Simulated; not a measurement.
**Cost against result**

The pair of HCl (SMILES Cl, atoms 1–2) and C2H4O (SMILES CC=O, atoms 3–9), both closed shells, in one local arrangement (a lower one may exist), relaxed at PBE0-D4/def2-TZVP:

```xyz
9
angstrom
Cl 0.0328 0.4610 -3.4732
H -0.0923 -0.2682 -2.3876
C 0.0059 -0.0946 1.4784
C 0.0067 0.0355 -0.0012
O -0.1862 -0.8832 -0.7610
H -0.1935 -1.1200 1.7845
H -0.7454 0.5820 1.8978
H 0.9731 0.2385 1.8680
H 0.1990 1.0491 -0.4056
```

Interaction energies are counterpoise-corrected; the time is that of the whole pair.

Computed with an electronic-structure code (basis: as named in each row); correlated methods freeze the cores. B3LYP uses VWN-RPA correlation. Extrapolation: Hartree–Fock as exp(−7.88 √X), correlation as X^−2.97.

Times are rough, for one single point on 4 threads of a shared host (AMD EPYC 9B45).

The estimate by CCSD(T) at an estimated basis limit (MP2 extrapolated from triple and quadruple zeta, plus CCSD(T) − MP2 in triple zeta) is -0.290 eV.

```csv
method,basis,time (s),interaction energy (eV),method less estimate
HF,STO-3G,under 1,-0.116,0.174
PBE-D4,STO-3G,under 1,-0.472,-0.182
SPW92,def2-SVP,under 1,-0.478,-0.188
B3LYP-D4,6-31G,under 1,-0.362,-0.072
PBE-D4,def2-SVP,under 1,-0.321,-0.032
PBE0-D4,def2-SVP,under 1,-0.319,-0.029
CCSD(T),def2-SVP,under 1,-0.136,0.154
PBE-D4,def2-TZVPPD,under 1,-0.349,-0.059
revPBE-D4,def2-TZVPPD,under 1,-0.309,-0.020
BLYP-D4,def2-TZVPPD,1,-0.309,-0.020
wB97M-V,def2-SVP,1,-0.269,0.021
PBE0-D4,def2-TZVPPD,1,-0.340,-0.050
B3LYP-D4,def2-TZVPPD,1,-0.317,-0.028
HSE06-D4,def2-TZVPPD,1,-0.339,-0.049
r2SCAN-D4,def2-TZVPPD,1,-0.349,-0.059
B2PLYP,def2-TZVPPD,2,-0.270,0.020
wB97X-V,def2-TZVPPD,2,-0.304,-0.014
wB97M-V,def2-TZVPPD,3,-0.296,-0.007
B97M-V,def2-TZVPPD,3,-0.313,-0.023
MP2,def2-QZVPPD,10,-0.307,-0.017
CCSD(T),def2-TZVPPD,45,-0.253,0.037
```

T1 diagnostic: at most 0.015.
